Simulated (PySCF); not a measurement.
These compounds are isomers of formula C8H6N2.

A. SMILES c1ccc2nccnc2c1
B. SMILES C([C@@]12[C@@](C#N)(CC=C1)C2)#N
C. 1,8-naphthyridine (c12ncccc1cccn2)

Spectrum 1. ¹H NMR (500 MHz, computed): δ 6.18 (d, 1H), 5.78 (m, 1H), 3.16 (m, 1H), 2.76 (m, 1H), 1.92 (m, 1H), 0.75 (m, 1H). ¹³C{¹H} NMR (computed): δ 140.3 (CH), 140.3 (CH), 123.0 (C), 121.5 (C), 44.7 (CH2), 35.6 (CH2), 33.7 (C), 24.9 (C).

Spectrum 2. ¹H NMR (500 MHz, computed): δ 9.62 (d, 2H), 8.45 (d, 2H), 7.66 (m, 2H). ¹³C{¹H} NMR (computed): δ 160.0 (C), 158.8 (CH), 143.1 (CH), 126.5 (C), 126.5 (CH).

Spectrum 3. ¹H NMR (500 MHz, computed): δ 9.10 (s, 2H), 8.66 (d, 2H), 8.20 (m, 2H). ¹³C{¹H} NMR (computed): δ 149.6 (CH), 147.6 (C), 137.9 (CH), 135.8 (CH).

Theoretical values (PySCF 2.14): structure optimised with GFN2-xTB, shielding tensors at PBE0/pcSseg-1 (GIAO). One conformer, in vacuum, one averaged value for each set of equivalent atoms, non-relativistic.

Scale: ¹H (σ = 31.72 ppm), ¹³C (σ = 186.93 ppm) against TMS (reference shieldings calculated alike). Where no couplings were computed, multiplicities follow the n + 1 count of equivalent neighbours, and m marks all less simple cases (inequivalent or close neighbours, rings, F or P nearby). Shifts are as computed. Against solution values, carbons near 30 ppm lie about +3 ppm off and those near 130 ppm about +5 ppm. Of 1211 compounds with measured shifts, 218 miss one by over three times the rms of a fit or turn the order of signals round; such compounds aren't used in these exercises.

Question: Match each spectrum to its structure.

Answer: 1–B, 2–C, 3–A.

- Spectrum 1 (B): 8 ¹³C signals; δC 140.3 is an alkene CH; δC 140.3 is an alkene CH.
- Spectrum 2 (C): 5 ¹³C signals; δC 158.8 is an aromatic CH next to a ring nitrogen; δC 126.5 is an aromatic CH.
- Spectrum 3 (A): 4 ¹³C signals; δC 149.6 is an aromatic CH next to a ring nitrogen; δC 137.9 is an aromatic CH.

Timing: 3 timed runs behind this (PBE0/pcSseg-1 NMR shielding; inputs of 16 atoms) took 28 to 43 s of wall time each, on one thread (processor not recorded).
